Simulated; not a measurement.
# H2O2 (singlet): inputs that go wrong

2 inputs are run for H2O2 (singlet) as typed; the log has to tell whether the result can be used and what must change.

Program: an electronic-structure code, Gaussian basis. Level of theory: the settings change from run to run. These are calculated values, not measurements.

21 further runs of the same task are left out: 7 that didn't finish, 14 set aside as unsound or not needed.

## Step 1: The geometry

The geometry is a PBE0/def2-TZVP stationary point (not a proven minimum) of the parent state, kept for this charge and spin.

4 atoms, charge 0, spin multiplicity 1.

Atoms are counted from 1 here; the program's logs count them from 0.

Bond lengths: O1–H3 0.969 Å, O2–H4 0.969 Å.

Geometry (Å):

```xyz
4
charge 0, multiplicity 1
O     0.0000   -0.1148    0.9347
O     0.0000    0.1148   -0.9347
H     0.0000    0.8517    1.0082
H     0.0000   -0.8517   -1.0082
```

## Step 2: Attempt 1

File in.yaml:

```yaml
crystal:
  periodic: [false, false, false]
  atoms:
    - {symbol: O, position_ang: [0.000000, -0.114833, 0.934723]}
    - {symbol: O, position_ang: [0.000000, 0.114833, -0.934723]}
    - {symbol: H, position_ang: [0.000000, 0.851694, 1.008223]}
    - {symbol: H, position_ang: [0.000000, -0.851694, -1.008223]}
basis:
  gaussian: {orbitals: "6-31++G**"}
correlation: {method: sc_nevpt2, electrons: all, active_space: {window: {electrons: 2, orbitals: 2}, places: [1, 2]}}
```

The run is started by

```sh
$ dft run in.yaml --threads 1 --pin off --events-out ev --progress --plain --max-ram 2393MiB
```

Log:

```text
Error: invalid value for `correlation.active_space`: name one of window, places and ras
```

Run time: 0.03 s. Hardware: 1 thread of Arm Neoverse V2, shared host.

What is wrong: The run was refused. The active space is defined twice. Cure: keep one definition.

## Step 3: Attempt 2

File in.yaml:

```yaml
crystal:
  periodic: [false, false, false]
  atoms:
    - {symbol: O, position_ang: [0.000000, -0.114833, 0.934723]}
    - {symbol: O, position_ang: [0.000000, 0.114833, -0.934723]}
    - {symbol: H, position_ang: [0.000000, 0.851694, 1.008223]}
    - {symbol: H, position_ang: [0.000000, -0.851694, -1.008223]}
basis:
  gaussian: {orbitals: cc-pVDZ, fitting: {mean_field: def2-universal-jkfit}, point_charges: [{charge: -1.00, position_ang: [3.108, -0.587, 0.172]}]}
magnetization: {spin_polarized: false}
correlation: {method: fic_mrcisd_q, electrons: outside_noble_gas}
accuracy: high
output: {forces: true}
```

Launched as before.

Log:

```text
Error: this correlation method needs an active space: name one as the reference
```

It took 0.03 s on 1 thread of Arm Neoverse V2, shared host.

What is wrong: The run was refused. This method needs an active space and has none. Fix: add an active_space block.

## Step 4: How the runs ended

| attempt | level | ended | cause | time |
| --- | --- | --- | --- | --- |
| 1 | NEVPT2(2,2)/6-31++G** | refused | the active space is defined twice | 0.03 s |
| 2 | 'fic_mrcisd_q'/cc-pVDZ | refused | this method needs an active space and has none | 0.03 s |

2 refused.
